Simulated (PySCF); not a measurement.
Vertical ionisation from total energies

System: ethyl chloride (C₂H₅Cl), singlet, geometry from GFN2-xTB. Level: HF/STO-3G run with PySCF. Sums are taken with unrounded values, so a last digit can differ.

Total energies at one geometry, open shells unrestricted:

```json
[
 {"state": "charge +0, multiplicity 1", "E (Eh)": "-532.30535"},
 {"state": "charge +1, multiplicity 2", "E (Eh)": "-531.96314"},
 {"state": "charge +0, multiplicity 3", "E (Eh)": "-531.99573"}
]
```

The neutral's highest filled level lies at -10.16 eV.

Problem. Work out the vertical ionisation energy, the singlet-triplet gap and compare with the orbital energy.

Solution. IP = E(+1) - E(0) = 0.34221 Eh × 27.2114 eV/Eh = 9.31 eV. The triplet lies 0.30962 Eh = 8.43 eV above the singlet. The orbital estimate -ε(HOMO) = 10.16 eV lies 0.85 eV above this method's own energy difference, as frozen orbitals leave out the cation's relaxation. All are values of this method in this basis, for the states on which the SCF converged; none is measured.
